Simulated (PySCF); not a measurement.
# CH3O (hydroxymethyl radical): UMP2/6-31G(d,p) (spherical functions)

Aim: the vertical ionisation energy of CH3O (hydroxymethyl radical) at UMP2/6-31G** (spherical functions), from 2 runs. The job is set up through a Python script.

The calculation is run with PySCF 2.14.0.

## Step 1: The system as given

The species is CH3O (5 atoms), meant as a doublet with charge 0. As SMILES, `[CH2]O`. Geometry: relaxed at PBE0-D4/def2-TZVP. This is one conformer, not always the lowest.

Bond lengths: C1–O2 1.357 Å, C1–H3 1.080 Å, C1–H4 1.084 Å, O2–H5 0.960 Å. Angles: C1–O2–H5 109.6°, O2–C1–H3 113.9°, O2–C1–H4 119.2°, H3–C1–H4 121.2°.

## Step 2: The energy at UMP2/6-31G(d,p) (spherical functions)

Input file calc.py:

```python
from pyscf import gto, mp

mol = gto.M(
    atom='''
C     -0.618318    -0.592618     0.038172
O      0.509092     1.702076     0.227145
H     -2.598751    -0.503612    -0.446353
H      0.518352    -2.229121    -0.434637
H      2.283734     1.484002     0.537438
''',
    unit='bohr',
    basis='6-31g**',
    verbose=4,
    spin=1,
    charge=0,
    max_memory=1860,
)

calc0 = mol.UHF()
calc0.conv_tol = 1e-10
calc0.kernel()
if not calc0.converged:
    calc0 = calc0.newton().run(calc0.mo_coeff, calc0.mo_occ)

pt = mp.MP2(calc0, frozen=2).run()
etot = pt.e_tot
print('E(%s) = %.9f' % ('MP2', etot))
```

The run is started by

```
OMP_NUM_THREADS=1 python calc.py
```

Output:

```text
PySCF version 2.14.0

[INPUT] num. atoms = 5
[INPUT] num. electrons = 17
[INPUT] charge = 0
[INPUT] spin (= nelec alpha-beta = 2S) = 1
[INPUT] symmetry False subgroup None
[INPUT] Mole.unit = bohr
[INPUT] Symbol           X                Y                Z      unit          X                Y                Z       unit  Magmom
[INPUT]  1 C     -0.327199794702  -0.313599940381   0.020199752495 AA   -0.618318000000  -0.592618000000   0.038172000000 Bohr   0.0
[INPUT]  2 O      0.269399884662   0.900699830454   0.120199957574 AA    0.509092000000   1.702076000000   0.227145000000 Bohr   0.0
[INPUT]  3 H     -1.375199806056  -0.266499993546  -0.236199835626 AA   -2.598751000000  -0.503612000000  -0.446353000000 Bohr   0.0
[INPUT]  4 H      0.274300065635  -1.179600033583  -0.229999995423 AA    0.518352000000  -2.229121000000  -0.434637000000 Bohr   0.0
[INPUT]  5 H      1.208499988603   0.785300039360   0.284399941882 AA    2.283734000000   1.484002000000   0.537438000000 Bohr   0.0

nuclear repulsion = 35.444453868822
number of shells = 21
number of NR pGTOs = 75
number of NR cGTOs = 43
basis = 6-31g**
ecp = {}

******** <class 'pyscf.scf.uhf.UHF'> ********
method = UHF
initial guess = minao
damping factor = 0
level_shift factor = 0
DIIS = <class 'pyscf.scf.diis.CDIIS'>
diis_start_cycle = 1
diis_space = 8
diis_damp = 0
SCF conv_tol = 1e-10
SCF conv_tol_grad = None
SCF max_cycles = 50
direct_scf = True
direct_scf_tol = 1e-13
number electrons alpha = 9  beta = 8
Set gradient conv threshold to 1e-05
init E= -114.456156784825
[... the frontier-level lines of each cycle are left out ...]

cycle= 1 E= -114.371551205232  delta_E= 0.0846  |g|= 0.304  |ddm|= 1.36
cycle= 2 E= -114.407601627895  delta_E= -0.0361  |g|= 0.146  |ddm|= 0.264
cycle= 3 E= -114.41628532864  delta_E= -0.00868  |g|= 0.0392  |ddm|= 0.103
cycle= 4 E= -114.41742513256  delta_E= -0.00114  |g|= 0.0121  |ddm|= 0.0396
cycle= 5 E= -114.4176504754  delta_E= -0.000225  |g|= 0.00613  |ddm|= 0.0203
cycle= 6 E= -114.417724781908  delta_E= -7.43e-05  |g|= 0.00241  |ddm|= 0.014
cycle= 7 E= -114.417735570232  delta_E= -1.08e-05  |g|= 0.000883  |ddm|= 0.00587
cycle= 8 E= -114.417736887593  delta_E= -1.32e-06  |g|= 0.000267  |ddm|= 0.00219
cycle= 9 E= -114.417737003615  delta_E= -1.16e-07  |g|= 9.01e-05  |ddm|= 0.000672
cycle= 10 E= -114.417737018241  delta_E= -1.46e-08  |g|= 3.51e-05  |ddm|= 0.000252
cycle= 11 E= -114.417737020759  delta_E= -2.52e-09  |g|= 8.76e-06  |ddm|= 0.000127
cycle= 12 E= -114.417737020888  delta_E= -1.29e-10  |g|= 3.08e-06  |ddm|= 2.13e-05
cycle= 13 E= -114.417737020903  delta_E= -1.44e-11  |g|= 1.7e-06  |ddm|= 6.61e-06
Extra cycle  E= -114.417737020906  delta_E= -3.35e-12  |g|= 1.02e-06  |ddm|= 3.02e-06
converged SCF energy = -114.417737020906  <S^2> = 0.76051911  2S+1 = 2.0104916

******** <class 'pyscf.mp.ump2.UMP2'> ********
nocc = (np.int64(7), np.int64(6)), nmo = (41, 41)
frozen orbitals 2
E(UMP2) = -114.719851854979  E_corr = -0.302114834073493
E(SCS-UMP2) = -114.715723836402  E_corr = -0.297986815495712
E_corr(same-spin) = -0.0744819062220924
E_corr(oppo-spin) = -0.227632927851401
E(MP2) = -114.719851855
```

Run time: 0.86 s. Hardware: 1 thread of Arm Neoverse V1, shared host; peak memory 0.12 GiB.

## Step 3: The singlet cation, same level

Input file mol.xyz:

```xyz
5

C     -0.327200    -0.313600     0.020200
O      0.269400     0.900700     0.120200
H     -1.375200    -0.266500    -0.236200
H      0.274300    -1.179600    -0.230000
H      1.208500     0.785300     0.284400
```

Input file job.py:

```python
from pyscf import gto, scf, mp

mol = gto.M(
    atom='mol.xyz',
    verbose=3,
    max_memory=1860,
    charge=1,
    basis='6-31g**',
    spin=0,
)

mf = scf.RHF(mol)
mf.conv_tol = 1e-10
mf.kernel()
if not mf.converged:
    mf = mf.newton().run(mf.mo_coeff, mf.mo_occ)

pt = mp.MP2(mf, frozen=2).run()
etot = pt.e_tot
print(f'total energy: {etot:.8f} hartree')
```

The run is started by

```
OMP_NUM_THREADS=1 python job.py
```

Output:

```text
converged SCF energy = -114.139215926983
E(RMP2) = -114.446390889068  E_corr = -0.30717496208493
E(SCS-RMP2) = -114.44442447763  E_corr = -0.305208550647352
total energy: -114.44639089 hartree
```

Wall time 0.8 s (1 thread of Arm Neoverse V1, shared host); peak memory 0.12 GiB.

## Step 4: Outcome

Level: UMP2/6-31G** (spherical functions), 2 core orbitals frozen.

```
                                                                quantity          value
                                              doublet CH3O: total energy  -114.71985 Eh
                      doublet CH3O: dipole moment (Hartree–Fock density)         1.71 D
doublet CH3O: HOMO energy (Hartree–Fock orbitals) (highest over α and β)       -8.98 eV
 doublet CH3O: LUMO energy (Hartree–Fock orbitals) (lowest over α and β)        5.11 eV
               doublet CH3O: correlation energy (2 core orbitals frozen)     -302.1 mEh
                         doublet CH3O: ⟨S²⟩ of the reference determinant          0.761
                                            singlet cation: total energy  -114.44639 Eh
                     singlet cation: HOMO energy (Hartree–Fock orbitals)      -23.24 eV
                     singlet cation: LUMO energy (Hartree–Fock orbitals)       -6.23 eV
                   singlet cation: HOMO–LUMO gap (Hartree–Fock orbitals)       17.01 eV
             singlet cation: correlation energy (2 core orbitals frozen)     -307.2 mEh
                      vertical ionisation energy (to the singlet cation)       7.441 eV
```

**Reading.** Removing an electron at fixed nuclei costs 7.44 eV (718 kJ/mol). 
